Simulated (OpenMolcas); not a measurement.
# A workflow on singlet BN

We compute the energy (HF/STO-3G), then a single-point energy (FCI/STO-3G) of singlet BN. 

Program for the calculation: OpenMolcas 26.06.

### Step 1. The system as given

BN: 2 atoms, total charge 0, spin state singlet. SMILES of the parent species: `B#N`. The coordinates come from a PBE0-D4/def2-TZVP relaxation. That shape belongs to the parent species and isn't relaxed for this state.

Bond lengths: B1–N2 1.315 Å.

### Step 2. The energy at HF/STO-3G (run 1)

Input file mol.xyz:

```xyz
2

B      0.000000     0.000000    -0.023520
N      0.000000     0.000000     1.291950
```

Input file step1.inp:

```
&gateway
 baslib=$CurrDir
 coord=mol.xyz
 basis=STO-3G
 group=NoSym

&seward

&scf
 prorbitals=1 1
```

The basis set STO-3G is read from a file made from the Basis Set Exchange's data (not shown).

The run is started by

```console
export MOLCAS_MEM=1860
pymolcas step1.inp > step1.log
```

What it wrote:

```text
--- Start Module: gateway ---

                                              &GATEWAY

                       available to each process: 1.9 GB of memory, 1 thread

 Basis Set     1 Label: B.STO-3G
 Basis set is read from library:.
 basistype.tbl is not found

 Basis Set     2 Label: N.STO-3G
 Basis set is read from library:.
 basistype.tbl is not found

++    Symmetry information:
      ---------------------

                    Character Table for C1

                             E
                    a        1  x, y, xy, Rz, z, xz, Ry, yz, Rx, I
--

++    Basis set information:
      ----------------------

      Basis set label: B.STO-3G.........

      Electronic valence basis set:
      ------------------
      Associated Effective Charge   5.000000 au
      Associated Actual Charge      5.000000 au
      Nuclear Model: Point charge

      Shell  nPrim  nBasis  Cartesian Spherical Contaminant
         s       6       2        X
         p       3       1        X

      Basis set label: N.STO-3G.........

      Electronic valence basis set:
      ------------------
      Associated Effective Charge   7.000000 au
      Associated Actual Charge      7.000000 au
      Nuclear Model: Point charge

      Shell  nPrim  nBasis  Cartesian Spherical Contaminant
         s       6       2        X
         p       3       1        X
--

++    Molecular structure info:
      -------------------------

                    ************************************************
                    **** Cartesian Coordinates / bohr, angstrom ****
                    ************************************************

     Center  Label                x              y              z                     x              y              z
        1      B1               0.000000       0.000000      -0.044446              0.000000       0.000000      -0.023520
        2      N2               0.000000       0.000000       2.441432              0.000000       0.000000       1.291950
--

            Nuclear Potential Energy             14.07953231 au

--- Stop Module: gateway /rc=_RC_ALL_IS_WELL_ ---

--- Start Module: seward ---

                                              &SEWARD

                       available to each process: 1.9 GB of memory, 1 thread

               SEWARD will generate:
                  Multipole Moment integrals up to order  2
                  Kinetic Energy integrals
                  Nuclear Attraction integrals (point charge)
                  One-Electron Hamiltonian integrals
                  Velocity integrals
                  Orbital angular momentum around (  0.0000   0.0000   1.3473 )
                  Velocity quadrupole around (  0.0000   0.0000   1.3473 )
                  Two-Electron Repulsion integrals

                   Integrals are discarded if absolute value <: 1.00E-14
                   Integral cutoff threshold is set to       <: 1.00E-16

            Nuclear Potential Energy             14.07953231 au

      Basis set specifications :
      Symmetry species         a
      Basis functions           10

--- Stop Module: seward /rc=_RC_ALL_IS_WELL_ ---

--- Start Module: scf ---

                                                &SCF

                       available to each process: 1.9 GB of memory, 1 thread

++    Input section:
      --------------

      Header of the integral files:

      Cartesian coordinates in angstrom:
      -----------------------------------------------------
      No.  Label        X            Y            Z
      -----------------------------------------------------
       1   B1         0.00000000   0.00000000  -0.02352000
       2   N2         0.00000000   0.00000000   1.29195000
      -----------------------------------------------------
      Nuclear repulsion energy =   14.07953231
--

++    Orbital specifications:
      -----------------------

      Symmetry species               1
                                     a
      Frozen orbitals                0
      Occupied orbitals              6
      Secondary orbitals             4
      Deleted orbitals               0
      Total number of orbitals      10
      Number of basis functions     10
--

      Molecular charge                           0.000

++    Optimization specifications:
      ----------------------------

      SCF Algorithm: Conventional
      Minimized density differences are used
      Number of density matrices in core                 5
      Maximum number of NDDO SCF iterations            400
      Maximum number of HF SCF iterations              400
      Threshold for SCF energy change             1.00E-09
      Threshold for density matrix                1.00E-04
      Threshold for Fock matrix                   1.50E-04
      Threshold for linear dependence             1.00E-09
      Threshold at which DIIS is turned on        1.50E-01
      Maximum depth in the DIIS procedure                5
      Maximum depth in the BFGS Hessian update          30
      Threshold at which QNR/C2DIIS is turned on  7.50E-02
      Threshold for Norm(delta) (QNR/C2DIIS)      1.00E-03
      All orbitals punched on: SCFORB
--

      Input vectors read from INPORB
      Orbital file label: *Guess orbitals

++ Convergence information
                                   SCF        iterations: Energy and convergence statistics

Iter     Tot. SCF        One-elec.       Two-elec.     Energy      Max Dij or  Max Fij      DNorm      TNorm      AccCon     Time
         Energy          Energy          Energy        Change      Delta Norm                                                in Sec.
   1   -77.036237043  -137.151712162    46.035942808   0.00E+00    7.56E-01*   2.89E-01*    4.94E+00   2.32E+01   None         0.
   2   -74.717048056  -128.672680319    39.876099952   2.32E+00*   4.23E-01*   1.41E-01*    4.02E+00   2.13E+01   EDIIS        0.
   3   -77.693781874  -133.202962303    41.429648118  -2.98E+00*   4.12E-01*   1.40E-01*    1.77E+00   2.21E+01   EDIIS        0.
   4   -77.717223383  -135.562599625    43.765843932  -2.34E-02*   5.18E-02*   7.02E-02*    3.98E-01   2.27E+01   EDIIS        0.
   5   -77.835240394  -134.365425164    42.450652459  -1.18E-01*   2.23E-02*   1.13E-02*    1.39E-01   2.24E+01   c2DIIS       0.
   6   -77.835964228  -134.412077996    42.496581457  -7.24E-04*   8.71E-03*   4.24E-03*    3.82E-03   2.24E+01   QNRc2DIIS    0.
   7   -77.836006131  -134.364590081    42.449051640  -4.19E-05*   6.23E-03*   4.42E-03*    5.52E-03   2.24E+01   QNRc2DIIS    0.
   8   -77.836087332  -134.389802825    42.474183183  -8.12E-05*   2.42E-03*   7.90E-04*    3.16E-03   2.24E+01   QNRc2DIIS    0.
   9   -77.836094943  -134.392895449    42.477268195  -7.61E-06*   8.11E-03*   4.45E-04*    6.47E-04   2.24E+01   QNRc2DIIS    0.
  10   -77.836107111  -134.398442247    42.482802825  -1.22E-05*   1.04E-04    1.27E-04     3.42E-04   2.24E+01   QNRc2DIIS    0.
  11   -77.836107137  -134.398532835    42.482893387  -2.57E-08*   1.75E-05    4.82E-06     6.05E-05   2.24E+01   QNRc2DIIS    0.
  12   -77.836107137  -134.398523967    42.482884520  -1.00E-10    2.59E-06    7.42E-07     4.03E-05   2.24E+01   QNRc2DIIS    0.

       Convergence after  12 Iterations
--

 *****************************************************************************************************************************
 *                                             SCF/KS-DFT Program, Final results                                             *
 *                                                       Final Results                                                       *
 *****************************************************************************************************************************

::    Total SCF energy                                -77.8361071367
      One-electron energy                            -134.3985239674
      Two-electron energy                              42.4828845198
      Nuclear repulsion energy                         14.0795323109
      Kinetic energy (interpolated)                    78.0546250552
      Virial theorem                                    0.9972004488
      Total spin, S(S+1)                                0.0000000000
      Total spin, S                                     0.0000000000
      Max non-diagonal density matrix element           0.0000042326
      Max non-diagonal Fock matrix element              0.0000008611

      All orbitals with orbital energies smaller than  E(LUMO)+0.5 are printed

++    Molecular orbitals:
      -------------------

      Title: SCF orbitals

      Molecular orbitals for symmetry species 1: a

          Orbital            1         2         3         4         5         6         7         8         9
          Energy          -15.3003   -7.4091   -0.9759   -0.3847   -0.3232   -0.3232    0.0579    0.3445    0.3445
          Occ. No.          2.0000    2.0000    2.0000    2.0000    2.0000    2.0000    0.0000    0.0000    0.0000

--

++    Molecular charges:
      ------------------

      Mulliken charges per centre and basis function type
      ---------------------------------------------------

                B1      N2
      1s       3.1667  3.8398
      2px      0.7218  1.2782
      2pz      0.1410  0.8525
      2py      0.7218  1.2782
      Total    4.7513  7.2487

      N-E      0.2487 -0.2487

      Total electronic charge=   12.000000

      Total            charge=   -0.000000
--

++    Molecular properties:
      ---------------------

      Charge (e):
                      =   -0.0000
      Dipole Moment (debye):
      Origin of the operator (angstrom)=    0.0000    0.0000    0.7129
                   X=  2.5860E-15               Y=  3.0730E-15               Z= -3.1155E+00           Total=  3.1155E+00
      Quadrupole Moment (debye*angstrom):
      Origin of the operator (angstrom)=    0.0000    0.0000    0.7129
                  XX= -9.9108E+00              XY=  5.1011E-17              XZ= -2.0004E-15              YY= -9.9108E+00
                  YZ= -2.1210E-15              ZZ= -6.3670E+00
      In traceless form (debye*angstrom)
                  XX= -1.7719E+00              XY=  7.6517E-17              XZ= -3.0006E-15              YY= -1.7719E+00
                  YZ= -3.1816E-15              ZZ=  3.5437E+00
--

--- Stop Module: scf /rc=_RC_ALL_IS_WELL_ ---

.##################.
.# Happy landing! #.
.##################.

    Timing: Wall=1.41 User=1.04 System=0.36
```

It took 1.7 s on 1 thread of Arm Neoverse V1, shared host; peak memory 0.37 GiB.

(Part 1 of 2 ends here.)
